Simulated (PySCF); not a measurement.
# Assigning NMR signals

Bonds (- single, = double, # triple, : aromatic): C1-C2 1.480 Å, C2-F3 1.338 Å, C2=C4 1.333 Å, C4-F5 1.333 Å. C1 carries H6, H7, H8; C4 carries H9. Stereochemistry as in C/C(F)=C\F.

- geometry from PBE0-D3(BJ)/def2-SVP
- HF/pcSseg-2 with gauge-including orbitals
- couplings computed with B3LYP/pcJ-1
- program: PySCF
- isolated molecule, rapidly exchanging positions averaged, one conformer, non-relativistic

Scale: ¹³C (σ = 191.47 ppm) and ¹H (σ = 31.68 ppm) against TMS (reference shieldings calculated alike).

(1) Assign these signals to the numbered atoms. ¹³C{¹H} NMR (computed): δ 162.1 (C, dd, J = 313.4, 34.7 Hz), 146.1 (CH, dd, J = 318.0, 63.0 Hz), 12.7 (CH3, d, J = 23.5 Hz).

(2) Assign these signals to the numbered atoms. ¹H NMR (300 MHz, computed): δ 7.29 (ddq, J = 85.1, 2.8, 2.0 Hz, 1H), 2.07 (ddd, J = 17.0, 7.2, 2.0 Hz, 3H).

Answers

(1) 
| δ (ppm) | atoms | environment | reason |
| --- | --- | --- | --- |
| 162.1 | C2 | fully substituted alkene carbon | an sp2 carbon of a C=C bond |
| 146.1 | C4 | alkene CH | an sp2 carbon of a C=C bond |
| 12.7 | C1 | allylic methyl carbon | saturated and bonded to C and H only |

(2) 
7.29 → H9, hydrogen on an alkene CH: olefinic region
2.07 → H6/H7/H8, hydrogen on an allylic methyl carbon: allylic position

Common functionals overestimate the size of one-bond C–F couplings by tens of Hz; these are unscaled. Splittings below 1 Hz are ignored in the labels, and close J values are merged. Shifts are as computed, not scaled to solution data. Of 1211 compounds with measured shifts, 218 miss one by over three times the rms of a fit or turn the order of signals round; such compounds aren't used in these exercises.

Wall times with 9 atoms in the input: HF/pcSseg-2 NMR shielding, 11 s; B3LYP/pcJ-1 indirect spin-spin coupling, 24 s. They ran on one thread (processor not recorded). Each time covers all that its run computed.
